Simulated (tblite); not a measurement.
# GFN1-xTB run of C4H4 (SMILES C1=CCC=1)

What is the energy change on altering one bond length of C4H4 at GFN1-xTB? The job is set up through a Python script.

The results are computed with tblite 0.8.0.

16 further runs of the same task are left out: 16 set aside as unsound or not needed.

## 1. The system as given

The species is C4H4 (8 atoms), meant as a singlet with charge 0. SMILES: `C1=CCC=1`. Geometry: relaxed at GFN2-xTB.

Bond lengths: C1–C2 1.321 Å, C2–C3 1.598 Å, C1–C4 1.320 Å, C3–C4 1.599 Å, C2–H5 1.066 Å, C3–H6 1.083 Å, C3–H7 1.083 Å, C4–H8 1.065 Å. Some angles: C1–C2–C3 68.9°, C2–C1–C4 127.0°, C2–C3–C4 95.3°, C1–C4–C3 68.9°, C1–C2–H5 135.4°, C3–C2–H5 128.5°, C2–C3–H6 110.4°, C2–C3–H7 111.9°, C4–C3–H6 111.8°, C4–C3–H7 110.4°.

## 2. Energy and gradient at GFN1-xTB

The input, calc.py:

```python
import json
import numpy as np
from tblite.interface import Calculator

symbols = ["C", "C", "C", "C", "H", "H", "H", "H"]
numbers = np.array([6, 6, 6, 6, 1, 1, 1, 1])
positions = np.array([
    [-0.909180, -0.206240, -0.495390],
    [-0.426320, 1.014990, -0.634220],
    [0.525700, 0.120210, 0.286420],
    [-0.377940, -1.196090, 0.197560],
    [-0.160110, 1.637120, -1.457490],
    [0.559820, 0.517370, 1.293340],
    [1.489790, -0.051600, -0.175950],
    [-0.701770, -1.835760, 0.985730],
]) / 0.529177210903

xtb = Calculator("GFN1-xTB", numbers, positions, charge=0, uhf=0)
xtb.set("verbosity", 0)
xtb.set("accuracy", 0.1)
xtb.add("spin-polarization", 1.0)
res = xtb.singlepoint()

print(f"E(total): {res.get('energy') * 627.5095:.8f} kcal/mol")
eps = np.atleast_2d(res.get("orbital-energies")) * 27.211386
occ = np.atleast_2d(res.get("orbital-occupations"))
filled = occ.sum(axis=0) if eps.shape[0] == 1 else occ[0]
homo = np.nonzero(filled > 0.5)[0].max()
print("  MO   occupation   energy/eV")
for i in range(max(0, homo - 4), min(eps.shape[1], homo + 5)):
    print(f"{i + 1:4d} {filled[i]:10.4f} {eps[0, i]:12.4f}")
mu = res.get("dipole") * 2.541746
print(f"dipole: {np.linalg.norm(mu):.4f} D, components " + " ".join(f"{c:.4f}" for c in mu))
q = res.get("charges")
g = res.get("gradient")
print("atom     charge      dE/dx        dE/dy        dE/dz   (Eh/bohr)")
for i, s in enumerate(symbols):
    print(f"{s:<2}{i + 1:<3} {q[i]:9.4f} {g[i, 0]:12.7f} {g[i, 1]:12.7f} {g[i, 2]:12.7f}")
print(f"gradient norm {np.linalg.norm(g):.6f} Eh/bohr")
out = {k: np.asarray(res.get(k)).tolist() for k in ("energy", "gradient", "charges", "dipole", "orbital-energies", "orbital-occupations")}
out.update(symbols=symbols, positions=(positions * 0.529177210903).tolist())
json.dump(out, open("results.json", "w"))
```

On the command line:

```bash
$ python calc.py
```

Log:

```text
E(total): -6534.47782553 kcal/mol
  MO   occupation   energy/eV
   6     1.0000     -13.9641
   7     1.0000     -13.9482
   8     1.0000     -13.4018
   9     1.0000     -12.1432
  10     1.0000     -10.0020
  11     0.0000      -6.9695
  12     0.0000      -5.7561
  13     0.0000      -3.4894
  14     0.0000      -2.5631
dipole: 1.1932 D, components 1.0313 0.2155 0.5600
atom     charge      dE/dx        dE/dy        dE/dz   (Eh/bohr)
C 1      0.1146   -0.0024647   -0.0006001   -0.0014007
C 2     -0.1920    0.0007731    0.0026120   -0.0057156
C 3      0.0826    0.0049371    0.0012260    0.0026122
C 4     -0.1910   -0.0035577   -0.0032772    0.0043439
H 5      0.0501   -0.0019677   -0.0018357    0.0037802
H 6      0.0427    0.0011573   -0.0001195   -0.0011741
H 7      0.0426   -0.0004224    0.0002566    0.0016008
H 8      0.0503    0.0015450    0.0017379   -0.0040467
gradient norm 0.013127 Eh/bohr
```

Run time: 0.23 s. Hardware: 1 thread of Intel Xeon at 2.70GHz, shared host.

## 3. The distorted shape, same level

The input, geom.xyz:

```xyz
8
start geometry
C     -0.860607    -0.110293    -0.613611
C     -0.377747     1.110937    -0.752441
C      0.574273     0.216157     0.168199
C     -0.329367    -1.100143     0.079339
H     -0.111537     1.733067    -1.575711
H      0.608393     0.613317     1.175119
H      1.538363     0.044347    -0.294171
H     -0.701770    -1.835760     0.985730
```

The input, script.py:

```python
import json
import numpy as np
from tblite.interface import Calculator
from tblite.interface import symbols_to_numbers

symbols = list(map(str, np.loadtxt("geom.xyz", skiprows=2, usecols=0, dtype=str, ndmin=1)))
numbers = np.array(symbols_to_numbers(symbols))
positions = np.loadtxt("geom.xyz", skiprows=2, usecols=(1, 2, 3), ndmin=2) / 0.52917721

tb = Calculator("GFN1-xTB", numbers, positions, charge=0, uhf=0)
tb.set("verbosity", 0)
tb.set("accuracy", 0.1)
tb.add("spin-polarization", 1.0)
wfn = tb.singlepoint()

print(f"total energy: {wfn.get('energy') * 2625.4996:.8f} kJ/mol")
eps = np.atleast_2d(wfn.get("orbital-energies")) * 27.211386
occ = np.atleast_2d(wfn.get("orbital-occupations"))
filled = occ.sum(axis=0) if eps.shape[0] == 1 else occ[0]
homo = np.nonzero(filled > 0.5)[0].max()
print("  MO   occupation   energy/eV")
for i in range(max(0, homo - 4), min(eps.shape[1], homo + 5)):
    print(f"{i + 1:4d} {filled[i]:10.4f} {eps[0, i]:12.4f}")
mu = wfn.get("dipole") * 2.541746
print(f"Dipole moment: {np.linalg.norm(mu):.4f} D, components " + " ".join(f"{c:.4f}" for c in mu))
q = wfn.get("charges")
g = wfn.get("gradient")
print("atom     charge      dE/dx        dE/dy        dE/dz   (Eh/bohr)")
for i, s in enumerate(symbols):
    print(f"{s:<2}{i + 1:<3} {q[i]:9.4f} {g[i, 0]:12.7f} {g[i, 1]:12.7f} {g[i, 2]:12.7f}")
print(f"gradient norm {np.linalg.norm(g):.6f} Eh/bohr")
out = {k: np.asarray(wfn.get(k)).tolist() for k in ("energy", "gradient", "charges", "dipole", "orbital-energies", "orbital-occupations")}
out.update(symbols=symbols, positions=(positions * 0.529177210903).tolist())
json.dump(out, open("results.json", "w"))
```

On the command line:

```bash
$ python script.py
```

Log:

```text
total energy: -27310.86361155 kJ/mol
  MO   occupation   energy/eV
   6     1.0000     -13.9728
   7     1.0000     -13.8636
   8     1.0000     -13.4008
   9     1.0000     -12.1441
  10     1.0000     -10.0298
  11     0.0000      -6.9707
  12     0.0000      -5.8713
  13     0.0000      -3.5101
  14     0.0000      -2.6001
Dipole moment: 1.2052 D, components 1.0226 0.3400 0.5395
atom     charge      dE/dx        dE/dy        dE/dz   (Eh/bohr)
C 1      0.1137   -0.0004834    0.0006708   -0.0039750
C 2     -0.1867    0.0003201    0.0034308   -0.0058452
C 3      0.0827    0.0053096    0.0009237    0.0011479
C 4     -0.1833    0.0152197    0.0390409   -0.0437019
H 5      0.0502   -0.0021239   -0.0016969    0.0040320
H 6      0.0428    0.0011335   -0.0000534   -0.0011500
H 7      0.0426   -0.0003883    0.0004531    0.0015321
H 8      0.0380   -0.0189874   -0.0427691    0.0479600
gradient norm 0.090980 Eh/bohr
```

Wall time 0.37 s (1 thread of Intel Xeon at 2.70GHz, shared host).

## 4. What came out

At GFN1-xTB:

| quantity | value |
| --- | --- |
| first shape: total energy | -10.41335 Eh |
| first shape: dipole moment | 1.19 D |
| first shape: HOMO energy | -10.00 eV |
| first shape: LUMO energy | -6.97 eV |
| first shape: HOMO–LUMO gap | 3.03 eV |
| first shape: largest force on an atom | 0.334 eV/Å |
| distorted shape: total energy | -10.40216 Eh |
| distorted shape: dipole moment | 1.21 D |
| distorted shape: HOMO energy | -10.03 eV |
| distorted shape: LUMO energy | -6.97 eV |
| distorted shape: HOMO–LUMO gap | 3.06 eV |
| distorted shape: largest force on an atom | 3.446 eV/Å |
| energy change with the C4–H8 bond stretched from 1.065 to 1.225 Å | 0.305 eV |

In words: With the C4–H8 bond stretched from 1.065 to 1.225 Å the energy rises by 0.30 eV (7.0 kcal/mol). The first shape isn't relaxed at this level, so the change isn't measured from a minimum. The largest force (first shape) is 0.33 eV/Å: the shape isn't a stationary point for this species at this level. Mulliken charges (first shape) run from -0.19 on C2 to +0.11 on C1. Mulliken charges (distorted shape) run from -0.19 on C2 to +0.11 on C1.
